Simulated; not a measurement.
`CCCCO` + H₂ → `CCO` + `CC`  (hydrogenolysis of a C–C bond)

Isolated molecules relaxed with PBE0-D4/def2-TZVP; ΔE leaves out vibrations. CBS: MP2 limit from def2 TZ/QZ plus the TZ coupled-cluster correction, frozen cores. This one scheme is used for every species. DFT in def2-TZVPP. One conformer a species, not always the lowest.

```tsv
level	ΔE (kJ/mol)
PBE-D4	-60.7
SCS-MP2/def2-TZVPP	-60.9
CCSD/def2-TZVPP	-64.3
MP2/CBS(def2)	-54.9
```

Q: What does CCSD(T)/CBS give? (Estimate.)

A: the program gave: -58.8 kJ/mol. The listed levels differ from it by -1.9, -2.1, -5.5, 3.9 kJ/mol.

Largest T1 diagnostic among the species: 0.009.

The D4 term adds +10.3 kJ/mol with B3LYP and +5.9 kJ/mol with PBE0; it sums over pairs of atoms, weighted by their polarisabilities, and B3LYP, whose exchange is more repulsive, gets the larger term. In def2-TZVPP, CCSD(T) changes the Hartree–Fock value by +23.0 kJ/mol (the triples alone add +4.4 kJ/mol) and MP2 changes it by +26.8 kJ/mol.

CCSD(T)/CBS has its own doubt, a few kJ/mol and more with outer-core shells, so smaller differences from it don't rank the levels.

B3LYP here is the variant with VWN-RPA as its local correlation; programs differ in this.

Wall-clock times of runs on species here (2 to 15 atoms): PBE-D4/def2-TZVPP single point (4 runs), 0.1 to 3.2 s each; PBE0-D4/def2-TZVP vibrational analysis (4 runs), 0.15 s to 3.7 min each. They ran on 2 to 4 threads of Arm Neoverse V1 (where recorded). Some hosts were shared with other jobs. The program was a development build.
